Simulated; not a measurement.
A basis-limit estimate, worked out

The pair of N$_{2}$ (SMILES N#N, atoms 1–2) and CH$_{3}$NO (SMILES NC=O, atoms 3–8), both closed shells, in one local arrangement (a lower one may exist), relaxed at PBE0-D4/def2-TZVP:

```json
{"atom": "N1", "x (Å)": "-0.4334", "y (Å)": "-0.2493", "z (Å)": "-2.4830"}
{"atom": "N2", "x (Å)": "-0.0461", "y (Å)": "0.3127", "z (Å)": "-3.3314"}
{"atom": "N3", "x (Å)": "-0.3590", "y (Å)": "-0.5378", "z (Å)": "0.8767"}
{"atom": "C4", "x (Å)": "0.4964", "y (Å)": "0.4914", "z (Å)": "1.0519"}
{"atom": "O5", "x (Å)": "0.9568", "y (Å)": "1.1677", "z (Å)": "0.1641"}
{"atom": "H6", "x (Å)": "-0.6511", "y (Å)": "-0.7830", "z (Å)": "-0.0550"}
{"atom": "H7", "x (Å)": "-0.7052", "y (Å)": "-1.0623", "z (Å)": "1.6586"}
{"atom": "H8", "x (Å)": "0.7415", "y (Å)": "0.6608", "z (Å)": "2.1182"}
```

Both fragments are computed in the basis of the whole pair.

Computed with an electronic-structure code (basis: def2-TZVPPD and def2-QZVPPD); correlated methods freeze the cores.

Energies in eV:

| quantity | pair | first fragment | second fragment |
| --- | --- | --- | --- |
| Hartree–Fock, triple zeta (X = 3) | -7564.79843 | -2965.76950 | -4599.02370 |
| Hartree–Fock, quadruple zeta (X = 4) | -7565.10754 | -2965.88356 | -4599.21833 |
| MP2 correlation, X = 3 | -26.63155 | -10.11065 | -16.45906 |
| MP2 correlation, X = 4 | -28.43804 | -10.77509 | -17.59824 |
| CCSD(T) correlation, X = 3 | -28.09400 | -10.58373 | -17.45425 |

Work out the interaction energy at the basis limit: extrapolate Hartree–Fock as E(X) = E∞ + A exp(−7.88 √X) and the MP2 correlation as E(X) = E∞ + B X^−2.97 (the exponents that Neese and Valeev fitted for def2-TZVPP and QZVPP, reused here for the diffuse sets), then add CCSD(T) − MP2 in triple zeta.

Each step is linear, so take the differences first (pair − first fragment − second fragment): Hartree–Fock -0.00523 (X = 3) and -0.00565 (X = 4); MP2 correlation -0.06184 and -0.06471; CCSD(T) correlation -0.05602.
Two points give E∞ = E(4) + w [E(4) − E(3)], with w = 1/(exp(7.88 (2 − √3)) − 1) = 0.1377 for Hartree–Fock and w = 1/((4/3)^2.97 − 1) = 0.7407 for the correlation.
Hartree–Fock: -0.00565 + 0.1377 × (-0.00042) = -0.0057 eV.
MP2 correlation: -0.06471 + 0.7407 × (-0.00287) = -0.0668 eV.
CCSD(T) − MP2: -0.05602 − (-0.06184) = 0.0058 eV.
Sum: -0.0057 + (-0.0668) + 0.0058 = -0.0667 eV, or -1.54 kcal/mol. Plain CCSD(T) in triple zeta gives -0.0612 eV, so the larger basis shifts the result by -0.0055 eV.

The T1 diagnostic stays at or below 0.017.

For scale, one of the runs: CCSD(T)/def2-TZVPPD, 239 basis functions, launched by `dft run in.yaml --threads 4 --pin off --events-out ev --progress --plain --max-ram 9574MiB`. Time: 33 s of wall clock on 4 CPU threads of an Intel Xeon 6975P-C; the host was shared. Peak host memory: 5.2 GiB.
